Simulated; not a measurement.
Program: an electronic-structure code.

The input (input.yaml):

```yaml
crystal:
  periodic: [false, false, false]
  atoms:
    - { symbol: B, position_ang: [0.21461, 0.0, 0.267431] }
    - { symbol: H, position_ang: [0.001119, 0.0, 1.435722] }
    - { symbol: Cl, position_ang: [1.861051, 0.0, -0.3012] }
    - { symbol: Cl, position_ang: [-1.120781, 0.0, -0.849952] }
basis:
  gaussian: { orbitals: "6-31G*" }
hamiltonian:
  xc: r2scanh
  dispersion: d4
neb:
  order_check: false
  images: 5
  f_tol: 0.5
  max_iterations: 8
  final_atoms:
    - { symbol: B, position_ang: [-0.61082454, 0.0, -0.17105953] }
    - { symbol: H, position_ang: [1.25317076, 0.0, 0.53976179] }
    - { symbol: Cl, position_ang: [2.50172992, 0.0, 1.00060491] }
    - { symbol: Cl, position_ang: [-2.18807714, 0.0, -0.81730617] }
  initial_path: idpp
  optimiser: bfgs
```

Launched with:

```bash
$ dft run input.yaml --threads 1 --pin off --max-ram 2048MiB --backend cpu --events-out ev --progress --plain --runs-dir out
```

Question: Does this input run?

Answer: The program refused the input.

```
Error: YAML parse error: error: line 24 column 14: unknown variant `bfgs`, expected one of quadratic_models, fire, lbfgs
  --> <input>:24:14
   |
22 |     - { symbol: Cl, position_ang: [-2.18807714, 0.0, -0.81730617] }
23 |   initial_path: idpp
24 |   optimiser: bfgs
   |              ^ unknown variant `bfgs`, expected one of quadratic_models, fire, lbfgs
```

Time and hardware: the r2SCANh-D4/6-31G* path search behind this (4 atoms in its input) lasted 0.02 s of wall time on one thread of Intel Xeon 6975P-C (Granite Rapids). The host was shared, and the program was a development build.
